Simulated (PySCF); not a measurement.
## Computed NMR parameters against published values

Geometry (Å), atoms numbered from 1 in this order:
```xyz
15

C    -2.0955    0.5688    0.4225
C    -0.9221   -0.0264   -0.3395
C     0.3691   -0.0447    0.4696
C     1.5421   -0.6292   -0.2980
S     3.0887   -0.7389    0.6535
H    -2.3007    0.0016    1.3445
H    -3.0150    0.5665   -0.1818
H    -1.8930    1.6111    0.7169
H    -0.7600    0.5399   -1.2738
H    -1.1674   -1.0566   -0.6532
H     0.6190    0.9836    0.7881
H     0.2260   -0.6209    1.3996
H     1.7251   -0.0728   -1.2310
H     1.3317   -1.6706   -0.5912
H     3.2535    0.5900    0.8325
```

What is known from experiment: δ ¹H H13/H14 2.52; H11/H12 1.59; H9/H10 1.43; H6/H7/H8 0.92 ppm (measured; solution, not stated per compound (mostly CDCl3 or CCl4); Pretsch, Buehlmann, Badertscher, Structure Determination of Organic Compounds, 4th ed. (2009)).

Method: PBE0/pcSseg-1 with gauge-including orbitals, structure optimised with PBE0-D3(BJ)/def2-SVP, in PySCF (one computed conformer, no solvent model, one averaged value for each set of equivalent atoms, relativity neglected).

Question: How close does the calculation come?

Answer: 
Reference values: measured (solution, not stated per compound (mostly CDCl3 or CCl4); Pretsch, Buehlmann, Badertscher, Structure Determination of Organic Compounds, 4th ed. (2009)).
```json
{"atoms": "H13/H14", "quantity": "δ ¹H", "reference": "2.52", "computed": "2.13", "computed, scaled": "2.24"}
{"atoms": "H11/H12", "quantity": "δ ¹H", "reference": "1.59", "computed": "1.24", "computed, scaled": "1.39"}
{"atoms": "H9/H10", "quantity": "δ ¹H", "reference": "1.43", "computed": "1.12", "computed, scaled": "1.28"}
{"atoms": "H6/H7/H8", "quantity": "δ ¹H", "reference": "0.92", "computed": "1.00", "computed, scaled": "1.16"}
```

Computed shifts are σ(ref) − σ with the named reference compound (TMS for H and C) calculated as an isolated molecule at the same level. The measured values may be among those fitted. Expected solution values come from regression of measured δ (H and C: mostly CDCl3, vs TMS) on computed σ: ¹H: δ = 29.85 − 0.948σ (rms 0.21 ppm, 133 shifts). A few per cent of atoms miss by over 2 rms, more outside the fitted compound classes. Hydrogens on heteroatoms aren't scaled, only referred to computed TMS.

Question: How far are the unscaled ¹H shifts from the references?

Answer: Mean signed difference -0.24 ppm, mean absolute 0.28 ppm over 4 comparisons; the largest is -0.39 ppm at H13/H14 (hydrogen on an sp3 CH2 bonded to S).

Time and hardware: the PBE0/pcSseg-1 NMR shielding run behind this (15 atoms in its input) took 14 s on one thread (processor not recorded).
